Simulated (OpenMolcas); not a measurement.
# SiN2H5 (SMILES N[SiH]N), step by step

Aim: a series of 19 runs (ROHF/ANO-XS-MB, CASSCF(9,8)/ANO-XS-VDZ, CASPT2(8,8)/ANO-XS-VDZ, CASPT2[IPEA 0.1](9,8)/ANO-XS-VDZ, MC-PDFT[trevPBE](9,8)/ANO-XS-VDZ, PC-NEVPT2(9,8)/ANO-XS-VDZ, MC-PDFT[tOreLYP](9,8)/ANO-XS-VDZ, CASPT2[IPEA 0](9,8)/ANO-XS-VDZ, and more) of H5N2Si. 

The results are computed with OpenMolcas 26.06.

1 further run of the same task is left out (it didn't finish).

## 1. The structure to begin with

The species is SiN2H5 (8 atoms), meant as a doublet with charge 0. SMILES: `N[SiH]N`. The coordinates come from a PBE0-D4/def2-TZVP relaxation. This is one conformer, not always the lowest.

Bond lengths: N1–Si2 1.713 Å, Si2–N3 1.720 Å, N1–H4 1.008 Å, N1–H5 1.005 Å, Si2–H6 1.504 Å, N3–H7 1.008 Å, N3–H8 1.008 Å. Angles: N1–Si2–N3 106.1°, N1–Si2–H6 117.2°, N3–Si2–H6 103.6°, Si2–N1–H4 122.2°, Si2–N1–H5 121.8°, Si2–N3–H7 120.2°, Si2–N3–H8 119.6°, H4–N1–H5 112.8°, H7–N3–H8 111.5°.

## 2. A single-point energy at ROHF/ANO-XS-MB (DKH2) (run 1)

geom.xyz

```xyz
8

N     -1.027000     0.622100    -0.768300
Si     0.527700     0.579900    -0.050700
N      0.789500    -1.052600     0.425100
H     -1.817900     0.144500    -0.364600
H     -1.296600     1.349400    -1.406800
H      0.716400     1.354100     1.225100
H      0.730800    -1.794000    -0.255200
H      1.468900    -1.260500     1.139500
```

step1.input

```
>>> EXPORT MOLCAS_PRINT=2

&GATEWAY
 COORD=geom.xyz
 BASIS=ANO-XS-MB
 GROUP=NoSym

&SEWARD
 RELATIVISTIC=R02E00

&SCF
 UHF
 SPIN=2
 PRORBITALS=1

&RASSCF
 FILEORB=$Project.UnaOrb
 SPIN=2
 NACTEL=1 0 0
 INACTIVE=16
 RAS2=1
 OUTORBITALS=Canonical
 ORBLISTING=Few
```

On the command line:

```console
export MOLCAS_MEM=1860
pymolcas step1.input > step1.log
```

Output, shortened:

```text
--- Start Module: gateway ---
[...]
--- Stop Module: gateway /rc=_RC_ALL_IS_WELL_ ---
[...]
      Basis functions           24
[...]
--- Start Module: scf ---
[...]
       Convergence after  12 Iterations
[...]
::    Total SCF energy                               -401.0848705691
[...]
      Total spin, S                                     0.5019569092
[...]
--- Stop Module: scf /rc=_RC_ALL_IS_WELL_ ---
--- Start Module: rasscf ---
[...]
      Number of active orbitals                  1
[...]
      Spin quantum number                      0.5
[...]
      Active orbitals                            1
[...]
      Number of CSFs                             1
[...]
      Number of root(s) required                 1
[...]
      Convergence after  8 iterations
[...]
      printout of CI-coefficients larger than  0.05 for root  1
      energy=    -401.084163
      conf/sym  1     Coeff  Weight
             1  u   1.00000 1.00000
      Natural orbitals and occupation numbers for root  1
      sym 1:   1.000000
      ************************************************************************************************************************
      *                                                    Final results                                                     *
[...]
::    RASSCF root number  1 Total energy:   -401.08416262
[...]
      Total electronic charge=   33.000000
      Total            charge=   -0.000000
[...]
      Dipole Moment (debye):
      Origin of the operator (angstrom)=    0.1842    0.1637   -0.0964
                   X=  1.1200E-01               Y= -4.9045E-01               Z= -8.6650E-01           Total=  1.0019E+00
      Quadrupole Moment (debye*angstrom):
[...]
--- Stop Module: rasscf /rc=_RC_ALL_IS_WELL_ ---
[...]
```

Wall time 2.9 s (1 thread of Intel Xeon Platinum 8375C at 2.90GHz (Ice Lake), shared host); peak memory 0.37 GiB.

## 3. The excited states at CASSCF(9,8)/ANO-XS-VDZ (DKH2, 3 states averaged) (run 2)

geom.xyz is that of step 2.

step2.input

```
&GATEWAY
  Coord = geom.xyz
  Basis = ANO-XS-MB
  Group = NoSym

&SEWARD
  Relativistic = R02E00

&RASSCF
  FileOrb = $CurrDir/step1.RasOrb
  Spin = 2
  Nactel = 9 0 0
  Inactive = 12
  Ras2 = 8
  CIRoot = 3 3 1
  OrbListing = Nothing
>>> COPY $Project.RunFile RUNFIL1
>>> COPY $Project.RasOrb INPORB

&GATEWAY
  Coord = geom.xyz
  Basis = ANO-XS-VDZ
  Group = NoSym

&SEWARD
  Relativistic = R02E00
>>> COPY $Project.RunFile RUNFIL2

&EXPBAS

&RASSCF
  FileOrb = $Project.ExpOrb
  Spin = 2
  Nactel = 9 0 0
  Inactive = 12
  Ras2 = 8
  CIRoot = 3 3 1
  OrbListing = Few
```

On the command line:

```console
export MOLCAS_MEM=1860
pymolcas step2.input > step2.log
```

Output, shortened:

```text
--- Start Module: gateway ---
[...]
      Basis functions           24
[...]
      Number of active orbitals                  8
[...]
      Spin quantum number                      0.5
[...]
      Active orbitals                            8
[...]
      Number of CSFs                          2352
[...]
      Number of root(s) required                 3
[...]
      Convergence after 19 iterations
[...]
      Natural orbitals and occupation numbers for root  1
      sym 1:   1.970907   1.986084   1.991461   1.976909   1.009370   0.025937   0.023666   0.015666
      Natural orbitals and occupation numbers for root  2
      sym 1:   1.966176   1.977408   1.979230   1.039276   1.932753   0.048508   0.032391   0.024258
[...]
::    RASSCF root number  1 Total energy:   -401.12651238
::    RASSCF root number  2 Total energy:   -400.97412967
::    RASSCF root number  3 Total energy:   -400.93084184
[...]
      Basis functions           41
[...]
      Convergence after 19 iterations
[...]
::    RASSCF root number  1 Total energy:   -401.35648553
::    RASSCF root number  2 Total energy:   -401.17849354
::    RASSCF root number  3 Total energy:   -401.15500872
[...]
      Total electronic charge=   33.000000
      Total            charge=   -0.000000
[...]
```

Run time: 8.4 s. Hardware: 1 thread of Intel Xeon Platinum 8375C at 2.90GHz (Ice Lake), shared host; peak memory 0.38 GiB.

The roots found:

| excited state | energy (eV) |
| --- | --- |
| 1 | 4.843 |
| 2 | 5.482 |

Runs 3 to 11 aren't shown in full; the table further down has their settings and results.

(Part 1 of 3 ends here.)
